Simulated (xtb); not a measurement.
CH₂, charge +2, singlet, geometry from GFN2-xTB of the parent state (a state made from the parent by changing its charge); GFN2-xTB in xtb.

Here is a job for xtb.
```
$ xtb mol.xyz --gfn 2 --chrg 2 --uhf 0 --json

# file mol.xyz
3

C      0.00403916     0.00124078     0.16463541
H      0.00029648     0.87790816    -0.50085524
H     -0.02453143    -0.88535285    -0.48695721
```

What the program printed (banner, timings and long lists left out):

```
   ID    Z sym.   atoms
    1    6 C      1
    2    1 H      2, 3

           -------------------------------------------------
          |                Calculation Setup                |
           -------------------------------------------------

           -------------------------------------------------
          |                 G F N 2 - x T B                 |
           -------------------------------------------------

          ...................................................
          :                      SETUP                      :
          :.................................................:
          :  # basis functions                   6          :
          :  # atomic orbitals                   6          :
          :  # shells                            4          :
          :  # electrons                         4          :
          :  max. iterations                   250          :
          :  Hamiltonian                  GFN2-xTB          :
          :  restarted?                      false          :
          :  GBSA solvation                  false          :
          :  PC potential                    false          :
          :  electronic temp.          300.0000000     K    :
          :  accuracy                    1.0000000          :
          :  -> integral cutoff          0.2500000E+02      :
          :  -> integral neglect         0.1000000E-07      :
          :  -> SCF convergence          0.1000000E-05 Eh   :
          :  -> wf. convergence          0.1000000E-03 e    :
          :  Broyden damping             0.4000000          :
          :  net charge                          2          :
          :  unpaired electrons                  0          :
          ...................................................

 iter      E             dE          RMSdq      gap      omega  full diag
   1     -1.2813557 -0.128136E+01  0.146E+01    1.05       0.0  T
   2     -1.2905463 -0.919056E-02  0.885E+00    0.93       1.0  T
   3     -1.2910434 -0.497086E-03  0.179E+00    0.72       1.0  T
   4     -1.2917231 -0.679678E-03  0.385E-01    0.81       1.0  T
   5     -1.2918487 -0.125620E-03  0.963E-02    0.78       1.0  T
   6     -1.2918489 -0.235654E-06  0.389E-02    0.77       1.5  T
   7     -1.2918496 -0.728441E-06  0.949E-04    0.78      60.8  T
   8     -1.2918496 -0.561280E-10  0.414E-04    0.78     139.5  T

   *** convergence criteria satisfied after 8 iterations ***

         :::::::::::::::::::::::::::::::::::::::::::::::::::::
         ::                     SUMMARY                     ::
         :::::::::::::::::::::::::::::::::::::::::::::::::::::
         :: total energy              -1.260866285348 Eh    ::
         :: gradient norm              0.129176883405 Eh/a0 ::
         :: HOMO-LUMO gap              0.777429142277 eV    ::
         ::.................................................::
         :: SCC energy                -1.291849636513 Eh    ::
         :: -> isotropic ES            0.796551939315 Eh    ::
         :: -> anisotropic ES         -0.048910240429 Eh    ::
         :: -> anisotropic XC          0.007516603966 Eh    ::
         :: -> dispersion             -0.000057852202 Eh    ::
         :: repulsion energy           0.030983351165 Eh    ::
         :: add. restraining           0.000000000000 Eh    ::
         :: total charge               1.999999999997 e     ::
         :::::::::::::::::::::::::::::::::::::::::::::::::::::

           -------------------------------------------------
          |                Property Printout                |
           -------------------------------------------------

    * Orbital Energies and Occupations

         #    Occupation            Energy/Eh            Energy/eV
      -------------------------------------------------------------
         1        2.0000           -1.4149935             -38.5039
         2        2.0000           -1.3571589             -36.9302 (HOMO)
         3        0.0000           -1.3285889             -36.1527 (LUMO)
         4                         -1.3255400             -36.0698
         5                         -0.5765308             -15.6882
         6                         -0.5624396             -15.3048
      -------------------------------------------------------------
                  HL-Gap            0.0285700 Eh            0.7774 eV
             Fermi-level           -1.3428927 Eh          -36.5420 eV

     #   Z          covCN         q      C6AA      α(0)
     1   6 C        1.846     0.799    16.701     6.602
     2   1 H        0.923     0.601     0.238     0.762
     3   1 H        0.923     0.601     0.238     0.762

 Mol. C6AA /au·bohr⁶  :         25.616943
 Mol. C8AA /au·bohr⁸  :        643.451151
 Mol. α(0) /au        :          8.126638

Wiberg/Mayer (AO) data.
largest (>0.10) Wiberg bond orders for each atom

 ---------------------------------------------------------------------------
     #   Z sym  total        # sym  WBO       # sym  WBO       # sym  WBO
 ---------------------------------------------------------------------------
     1   6 C    1.272 --     3 H    0.636     2 H    0.636
     2   1 H    0.639 --     1 C    0.636
     3   1 H    0.639 --     1 C    0.636
 ---------------------------------------------------------------------------

Topologies differ in total number of bonds
Writing topology from bond orders to xtbtopo.mol

molecular dipole:
                 x           y           z       tot (Debye)
 q only:       -0.021      -0.007      -0.873
   full:        0.001       0.000       0.060       0.152
molecular quadrupole (traceless):
                xx          xy          yy          xz          yz          zz
 q only:       -2.228       0.071       2.772       0.041      -0.027      -0.544
  q+dip:       -3.216       0.088       2.970       0.084      -0.023       0.247
   full:       -1.875       0.045       1.316       0.059      -0.007       0.559

           -------------------------------------------------
          | TOTAL ENERGY               -1.260866285348 Eh   |
          | GRADIENT NORM               0.129176883405 Eh/α |
          | HOMO-LUMO GAP               0.777429142277 eV   |
           -------------------------------------------------

normal termination of xtb
```
